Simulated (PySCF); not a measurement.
Donors bound to In(F)3. Gas-phase values, no solvent. One relaxed conformer stands for each flexible species; it need not be the lowest. Strings in code marks are SMILES.

The HOMO–LUMO gap from two functionals at the same geometries (PBE0-D4/def2-SVP), both in PySCF: PBE-D3(BJ)/def2-TZVP and PBE0-D4/def2-TZVP. 

| species | PBE-D3(BJ)/def2-TZVP (eV) | PBE0-D4/def2-TZVP (eV) |
|---|---|---|
| free Lewis acid | 4.69 | 7.59 |
| free base NH3 (`N`) | 6.26 | 8.71 |
| free base pyridine | 4.06 | 6.57 |
| adduct with CH3CN ([In(F)3(CH3CN)]) | 5.34 | 8.30 |
| free base CH3CN | 7.80 | 10.26 |
| adduct with CH3OH | 4.97 | 7.72 |

Over these rows, drawn at random from the members with no instability flagged (it was tested for open shells, ions and some series alone), PBE minus PBE0-D4: mean -2.67 eV, from -2.95 eV to -2.44 eV.
